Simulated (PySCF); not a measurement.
**H2O3 (trioxidane) at 6 levels**

We compute a comparison of 6 runs (BHLYP/cc-pVTZ, BLYP/cc-pVTZ, PBE0/cc-pVTZ, SVWN5/cc-pVTZ, TPSS/cc-pVTZ, r2SCAN/cc-pVTZ) of H2O3 (trioxidane). The job is set up through a Python script.

The results are computed with PySCF 2.14.0.

3 further runs of the same task are left out: 3 set aside as unsound or not needed.

### 1 Starting point

H2O3: 5 atoms, total charge 0, spin state singlet. SMILES: `OOO`. The O3–H5 distance was set to 1.749 Å, away from the relaxed value. At this shape a bond of the SMILES string is far longer than usual.

Bond lengths: O1–O2 1.390 Å, O2–O3 1.391 Å, O1–H4 0.972 Å. Angles: O1–O2–O3 110.7°, O2–O1–H4 106.7°.

### 2 The energy at BHLYP/cc-pVTZ (run 1)

calc.py reads:

```python
from pyscf import gto, dft

mol = gto.M(
    atom='''
O       -1.093541      -1.378187       0.212394
O       -0.236551      -0.734567       1.097364
O        1.066909      -0.742267       0.612274
H       -1.488251      -0.686997      -0.345816
H        1.313340       0.800110      -0.175600
''',
    max_memory=1860,
    verbose=4,
    basis='cc-pvtz',
)

mf = dft.RKS(mol, xc='bhandhlyp')
mf.conv_tol = 1e-10
mf.grids.level = 5
mf.kernel()
if not mf.converged:
    mf = mf.newton().run(mf.mo_coeff, mf.mo_occ)

energy = mf.e_tot
print('E(%s) = %.9f' % ('BHLYP', energy))
```

Started as:

```console
$ OMP_NUM_THREADS=1 python calc.py
```

Output:

```text
PySCF version 2.14.0

[... 79 lines left out ...]
converged SCF energy = -226.506433196095
E(BHLYP) = -226.506433196
```

Wall time 39 s (1 thread of Intel Xeon at 2.50GHz (Skylake/Cascade Lake), shared host); peak memory 0.62 GiB.

### 3 A single-point energy at BLYP/cc-pVTZ (run 2)

input.py reads:

```python
from pyscf import gto, dft

mol = gto.Mole()
mol.atom = '''
O     -2.066493    -2.604396     0.401366
O     -0.447017    -1.388130     2.073717
O      2.016166    -1.402681     1.157030
H     -2.812387    -1.298236    -0.653498
H      2.481853     1.511989    -0.331836
'''
mol.unit = 'bohr'
mol.max_memory = 1860
mol.spin = 0
mol.verbose = 3
mol.basis = 'cc-pvtz'
mol.charge = 0
mol.build()

ks = dft.RKS(mol)
ks.xc = 'blyp'
ks.grids.level = 5
ks.conv_tol = 1e-10
ks.kernel()
if not ks.converged:
    ks = ks.newton().run(ks.mo_coeff, ks.mo_occ)

e_tot = ks.e_tot
print(f'total energy: {e_tot:.8f} hartree')
```

Started as:

```console
$ OMP_NUM_THREADS=1 python input.py
```

Output:

```text
converged SCF energy = -226.659868905098
total energy: -226.65986891 hartree
```

Run time: 47 s. Hardware: 1 thread of Intel Xeon at 2.50GHz (Skylake/Cascade Lake), shared host; peak memory 0.62 GiB.

Runs 3 to 5 aren't shown in full; the table further down has their settings and results.

### 4 A single-point energy at r2SCAN/cc-pVTZ (run 6)

input.py reads:

```python
from pyscf import gto, dft

mol = gto.Mole()
mol.atom = '''
O   -1.093541  -1.378187   0.212394
O   -0.236551  -0.734567   1.097364
O    1.066909  -0.742267   0.612274
H   -1.488251  -0.686997  -0.345816
H    1.313340   0.800110  -0.175600
'''
mol.max_memory = 1860
mol.basis = 'cc-pvtz'
mol.charge = 0
mol.verbose = 3
mol.build()

calc0 = dft.RKS(mol)
calc0.xc = 'r2scan'
calc0.conv_tol = 1e-10
calc0.grids.level = 5
calc0.kernel()
if not calc0.converged:
    calc0 = calc0.newton().run(calc0.mo_coeff, calc0.mo_occ)

e_tot = calc0.e_tot
print(f'total energy: {e_tot:.8f} hartree')
```

Started as:

```console
$ OMP_NUM_THREADS=1 python input.py
```

Output:

```text
converged SCF energy = -226.555198344088
total energy: -226.55519834 hartree
```

Run time: 63 s. Hardware: 1 thread of Intel Xeon at 2.50GHz (Skylake/Cascade Lake), shared host; peak memory 0.67 GiB.

### 5 Overview of the runs

```tsv
run	level	energy (Eh)	dipole moment (D)	HOMO energy (eV)	LUMO energy (eV)	wall time
1	BHLYP/cc-pVTZ	-226.506433	3.11	-9.54	-2.86	39 s
2	BLYP/cc-pVTZ	-226.659869	2.44	-6.75	-4.45	47 s
3	PBE0/cc-pVTZ	-226.411810	2.82	-8.16	-3.69	41 s
4	SVWN5/cc-pVTZ	-225.080326	2.72	-6.87	-4.57	28 s
5	TPSS/cc-pVTZ	-226.700560	2.48	-6.93	-4.44	72 s
6	r2SCAN/cc-pVTZ	-226.555198	2.61	-7.10	-4.48	63 s
```

### 6 What came out

| quantity | value |
| --- | --- |
| run 6: total energy | -226.55520 Eh |
| run 6: dipole moment | 2.61 D |
| run 6: HOMO energy | -7.10 eV |
| run 6: LUMO energy | -4.48 eV |
| run 6: HOMO–LUMO gap | 2.62 eV |

What this shows: The dipole moment (its size) runs from 2.44 D (BLYP/cc-pVTZ) to 3.11 D (BHLYP/cc-pVTZ). The HOMO–LUMO gap runs from 2.30 eV (BLYP/cc-pVTZ) to 6.68 eV (BHLYP/cc-pVTZ). Totals of different functionals can't be ranked against each other. In runs 1, 2, 3, 4, 5, 6 a closed-shell determinant meets a far-stretched bond, which it describes badly. All runs together took 4.8 min, the longest 72 s.
